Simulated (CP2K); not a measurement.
# B2H6, step by step, part 3 of 3

CP2K 2026.2. Earlier steps stand in the parts before.

**5. Energy and forces at GFN2-xTB (run 4)**

molecule.xyz

```xyz
8

B      7.821358     6.598444     7.782599
H      8.692922     5.983156     7.265299
H      7.776627     6.159613     8.883141
H      8.013177     7.886390     7.750836
B      6.878446     7.800736     7.117106
H      6.006800     8.416238     7.634052
H      6.923487     8.239316     6.016472
H      6.686431     6.512832     7.149210
```

qs.inp

```
&GLOBAL
 PROJECT_NAME qs
 RUN_TYPE ENERGY_FORCE
 PRINT_LEVEL MEDIUM
&END

&FORCE_EVAL
 METHOD QUICKSTEP
 &DFT
  &QS
   METHOD XTB
   EPS_DEFAULT 1.0E-10
   &XTB
    GFN_TYPE TBLITE
    &TBLITE
     METHOD GFN2
    &END
    CHECK_ATOMIC_CHARGES F
   &END
  &END
  &POISSON
   PERIODIC NONE
   POISSON_SOLVER ANALYTIC
  &END
  &SCF
   SCF_GUESS ATOMIC
   EPS_SCF 1.0E-06
   MAX_SCF 150
   ADDED_MOS 4
   &DIAGONALIZATION
    ALGORITHM STANDARD
   &END
   &MIXING
    METHOD DIRECT_P_MIXING
    ALPHA 0.4
   &END
   &SMEAR ON
    METHOD FERMI_DIRAC
    ELECTRONIC_TEMPERATURE [K] 300
   &END
  &END
  # extra output
  &PRINT
   &MOMENTS
    PERIODIC F
    REFERENCE COM
    MAX_MOMENT 1
   &END
   &MO ON
    ENERGIES T
    OCCUPATION_NUMBERS T
    NDIGITS 6
    &EACH
     QS_SCF 0
    &END
    ADD_LAST NUMERIC
   &END
   &HIRSHFELD OFF
   &END
  &END
 &END
 # atoms, cell and kinds
 &SUBSYS
  # vacuum box
  &CELL
   ABC 14.7 14.4 14.9
   PERIODIC NONE
  &END
  &TOPOLOGY
   COORD_FILE_NAME molecule.xyz
   COORD_FILE_FORMAT XYZ
   &CENTER_COORDINATES
   &END
  &END
 &END
 # extra output
 &PRINT
  &FORCES ON
  &END
 &END
&END
```

Run with:

```sh
$ OMP_NUM_THREADS=1 cp2k.psmp -i qs.inp -o qs.out
```

What it wrote, shortened:

```text
CP2K| version string:                                       CP2K version 2026.2
[...]
 GLOBAL| Method name                                                        CP2K
[...]
 GLOBAL| Run type                                                   ENERGY_FORCE
[...]
                             - Atoms:                                          8
[...]
                             - Spherical basis functions:                     14
[...]
 Number of electrons:                                                         12
[...]
  *** SCF run converged in    11 steps ***
[...]
  Fermi energy:                                                -0.21625560684832
[...]
 TB_DIPOLE| Moment [Debye]         -0.00015269       0.00000515       0.00033652
 TB_DIPOLE| Derivative [a.u.]       0.00000000       0.00000000       0.00000000
[...]
 ENERGY| Total FORCE_EVAL ( QS ) energy [hartree]             -5.495490106819258
[...]
```

It took 0.85 s on 1 thread of Intel Xeon 6975P-C (Granite Rapids), shared host; peak memory 0.19 GiB.

**6. Outcome**

The summary covers parts 1 to 3.

| quantity | value |
| --- | --- |
| run 1, GFN2-xTB: total energy at the end | -5.50497 Eh |
| run 1, GFN2-xTB: dipole moment (from atomic charges alone) | 0.00 D |
| doublet cation, run 2: total energy | -4.98432 Eh |
| doublet cation, run 2: HOMO energy (highest over α and β) | -17.72 eV |
| doublet cation, run 2: LUMO energy (lowest over α and β) | -17.29 eV |
| doublet cation, run 2: largest force on an atom | 1.862 eV/Å |
| doublet cation, run 3: total energy at the end | -4.99252 Eh |
| run 4, GFN2-xTB: total energy | -5.49549 Eh |
| run 4, GFN2-xTB: HOMO energy | -10.70 eV |
| run 4, GFN2-xTB: LUMO energy | -4.97 eV |
| run 4, GFN2-xTB: HOMO–LUMO gap | 5.73 eV |
| run 4, GFN2-xTB: largest force on an atom | 2.177 eV/Å |
| adiabatic ionisation energy (to the doublet cation, no zero-point term) | 13.944 eV |

xTB total energies overstate such differences by several eV unless an empirical shift is taken off; none is applied here. The largest force (run 4, GFN2-xTB) is 2.18 eV/Å: the shape isn't a stationary point for this species at this level. The adiabatic ionisation energy (to the doublet cation, no zero-point term) is 13.94 eV (322 kcal/mol). The optimisation (run 1, GFN2-xTB) took 1 steps and changed the energy by -0.000 eV. The optimisation (doublet cation, run 3) took 9 steps and changed the energy by -0.223 eV.
